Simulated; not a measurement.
Species: trimethyl amine, C$_{3}$H$_{9}$N, net charge 0, singlet state. SMILES: N(C)(C)C
Geometry: optimised at B3LYP-D3(BJ)/def2-TZVP.

Wanted: enthalpy of formation at 298 K, in kcal/mol. Terms: non-relativistic; 6-31G* and kin with 6d, 5d where marked; spin-orbit terms left out; no dispersion term unless named; open shells spin-unrestricted. First-principles rows: single points at B3LYP-D3(BJ) geometries, with unscaled harmonic terms from B3LYP/6-31G* at its own minima, enthalpies of formation by atomisation with measured atoms.

| species | coefficient | E at HF/6-31G*, Eh | E at B3LYP/def2-TZVPD, Eh | H(298 K) - E, kcal/mol |
|---|---|---|---|---|
| CN(C)C | +1 | -173.26880 | -174.54515 | 79.98 |
| C atom | -3 | -37.68086 | -37.85953 | - |
| H atom | -9 | -0.49823 | -0.50215 | - |
| N atom | -1 | -54.38544 | -54.60405 | - |

The atoms take no thermal term, since their enthalpies of formation at 0 K are used: the result is the sum of coefficient times E, plus the molecule's thermal term, plus number times (enthalpy of formation minus H(298) - H(0)) over the atoms. Measured values of the atoms (G2/97 table in ASE), kcal/mol:

```
atom  number  enthalpy of formation of the gas at 0 K  H(298) - H(0) of the element's standard state
----  ------  ---------------------------------------  ---------------------------------------------
C          3                                   169.98                                           0.25
H          9                                    51.63                                           1.01
N          1                                   112.53                                           1.04
```

Measured values: Active Thermochemical Tables 1.112 (ions: stationary electron), as tabulated in the package chemicals; they hold spin-orbit and core effects, anharmonicity.  Value to compare with, the measured value: -5.7 kcal/mol. 1 Eh = 627.5095 kcal/mol.

Problem. Compute it at each level from the table, and compare with the measured value.

Solution. 
- HF/6-31G*: the sum of coefficient times E is -1.35671 Eh, or -851.35 kcal/mol; the thermal terms add 79.98; the atoms' measured terms add 1076.26. Result: 304.9 kcal/mol. Its error against the measured value is 310.6 kcal/mol.
- B3LYP/def2-TZVPD: the sum of coefficient times E is -1.84316 Eh, or -1156.60 kcal/mol; the thermal terms add 79.98; the atoms' measured terms add 1076.26. Result: -0.4 kcal/mol. Its error against the measured value is 5.3 kcal/mol.
